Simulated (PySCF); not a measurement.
Gas-phase reaction: 4 (CH₃)₃Si = i-Si₄H₁₀ + 2 C₂H₅ + 2 C₄H₈ (1-butene)

Method: PySCF energies plus ideal-gas RRHO corrections (1 bar). S°(298 K) at PBE0/def2-TZVP differs from the NASA 1993 table for C₂H₅ (+9 J/mol/K), C₄H₈ (1-butene) (-15 J/mol/K); whether the harmonic model or the table's entry is off was not settled. † marks an energy on the PBE0/def2-TZVP geometry and frequencies; other levels use their own. CCSD(T) freezes the core. Open shells (unrestricted): (CH₃)₃Si (multiplicity 2), C₂H₅ (multiplicity 2); the rest are closed-shell singlets. B3LYP is the form with VWN-RPA correlation. (CH₃)₃Si: computed as isolated molecules; such fragments, hydroxides, amides, oligomers or adducts are transient or little studied in the gas. CCSD(T) isn't extrapolated to the basis-set limit. The harmonic model lacks anharmonicity and excited electronic states, which grow with temperature; levels with a mode under 35 cm⁻¹ are left out. Internal rotation in (CH₃)₃Si, i-Si₄H₁₀, C₂H₅, C₄H₈ (1-butene) is treated as a harmonic vibration of one conformer, which makes the entropy rough.

```tsv
level	ΔE electronic, kJ	ΔH°(298 K), kJ	ΔS°(298 K), J/K	ΔG°(1400 K), kJ
B3LYP/def2-TZVP†	296	247	157	42
BLYP/def2-TZVP†	281	232	157	27
CCSD(T)/def2-SVP†	230	181	157	-25
HF/def2-TZVP†	283	234	157	29
M06-2X/def2-TZVP†	379	330	157	125
PBE/def2-SVP	290	241	150	46
PBE/def2-TZVP†	340	291	157	85
PBE0/def2-SVP†	308	258	157	53
PBE0/def2-TZVP	350	300	157	95
LDA/def2-TZVP†	376	327	157	122
ωB97M-V/def2-TZVP†	330	281	157	75
```
ΔH° is lowest at CCSD(T)/def2-SVP† and highest at M06-2X/def2-TZVP†. No reference value is set beside these.
